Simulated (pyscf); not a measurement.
H₂N–InH₂ → NH₃ + InH [singlet], a 1,1-elimination (singlet surface; In–N, H–In broken, H–N formed). Single points on ωB97X-D3(BJ)/def2-SVP structures (PySCF, gas phase). MP2 and CC: frozen core, UHF for open shells. ΔMP2 is the change of the MP2 total energy from the triple- to the quadruple-zeta basis. Energies in kcal/mol from the reactant's lowest minimum found.

Small-basis levels: PySCF, no dispersion term, spherical d functions. 

Question: In single points HF/6-31G*+LANL2DZ puts the saddle at 73.3 kcal/mol and the reaction energy at +1.6 kcal/mol. Should these be trusted to within a few kcal/mol? Compare with CCSD(T)/def2-TZVPP + ΔMP2(QZVPP).

Answer: CCSD(T)/def2-TZVPP + ΔMP2(QZVPP) gives ΔE‡ = 50.7 kcal/mol and ΔE = +3.4 kcal/mol. HF/6-31G*+LANL2DZ lies 22.7 kcal/mol over it in the barrier and 1.8 kcal/mol under it in the reaction energy, so on this step it does not hold to within 3.0 kcal/mol. CCSD(T)/def2-TZVPP + ΔMP2(QZVPP) has limits of its own. On the product side the descent ends in a bound adduct (not fully relaxed), 12.6 kcal/mol under the separated species and 61.2 kcal/mol under the saddle at ωB97X-D3(BJ)/def2-TZVP. At ωB97X-D3(BJ) the barrier from the zero used here is 56.6 kcal/mol. One saddle was located; it need not be the lowest between these sides. The CCSD(T) − MP2 part came from the unnamed code, without density fitting, on the same reference. The frozen core leaves the outer d or s,p core shells of the metals and heavy elements correlated in the MP2 and CC values, and def2-TZVPP describes them poorly, which can shift differences by a few kcal/mol. Elements past Kr carry the def2 core potentials, without spin-orbit coupling.
